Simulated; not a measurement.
in.yaml

```yaml
crystal:
  periodic: [false, false, false]
  atoms:
    - {symbol: Sn, position_ang: [0.000000, -0.014391, 0.000000]}
    - {symbol: H, position_ang: [0.000000, 0.847453, -1.482753]}
    - {symbol: H, position_ang: [0.000000, 0.847453, 1.482753]}
basis:
  gaussian: {orbitals: def2-TZVPP}
correlation: {method: fic_nevpt4_sd, electrons: outside_noble_gas, active_space: {window: {electrons: 6, orbitals: 6}, shells: [{species: H, l: s, shell: 1}, {species: Sn, l: s, shell: 5}, {species: Sn, l: p, shell: 5}]}}
```

```sh
$ dft run in.yaml --threads 1 --pin off --events-out ev --progress --plain --max-ram 2393MiB
```

The program prints:

```
1170 factors; integrals over basis functions are off by at most 1.2e-7 eV
mean field evaluation 1: about -5835.4049 eV, gradient 8.1e0 eV
mean field evaluation 2: about -5835.4069 eV, gradient 8.1e0 eV
mean field evaluation 4: about -5835.7194 eV, gradient 1.0e0 eV
mean field evaluation 8: about -5835.7235 eV, gradient 1.8e-3 eV
mean field -5835.72348757 eV, -214.4588825729 hartree, gradient 9.6e-7 eV, S^2 0.000000; 0 other end points of the search recorded, 0 dependent functions left out; unrestricted orbitals would lower it
reference -5835.72348757 eV, -214.4588825729 hartree; 12, 12 occupied and 66, 66 virtual orbitals, 1170 factors
state -5837.06373200 eV, -214.5081356473 hartree
state -5837.06373200 eV, -214.5081356473 hartree; corrected -5838.92740609 eV, -214.5766244067 hartree
Total energy: -5838.92740609 eV, -214.5766244067 hartree
Checks for a lower state left out: starts, orbital_swaps
```

Natural occupations: 1.9784 1.9681 1.9073 0.0844 0.0374 0.0244.

Ran on 1 thread of Arm Neoverse V1, shared host: 4 s wall, 0.24 GiB peak host memory.
